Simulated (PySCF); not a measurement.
Here is a job for PySCF.
```python
from pyscf import gto, scf, dft

mol = gto.M(
    atom='''
O    -1.266836    0.436461   -0.024666
S    -0.018368   -0.373545    0.019250
O     1.303571    0.310630   -0.013833
''',
    basis='cc-pvdz',
    charge=1,
    spin=1,
    verbose=4,
)

mf = dft.ROKS(mol)
mf.xc = 'blyp'
mf.kernel()
mf.analyze()
```

Task: What is the nuclear repulsion energy at this geometry?

Result: 104.1485 Eh

Task: Predict the total energy from BLYP/cc-pVDZ.

Result: -548.1667 Eh

Task: What is the computed number of basis functions (BLYP/cc-pVDZ)?

Result: 46

The total energy belongs to the state on which the SCF converged, which isn't shown to be the lowest.
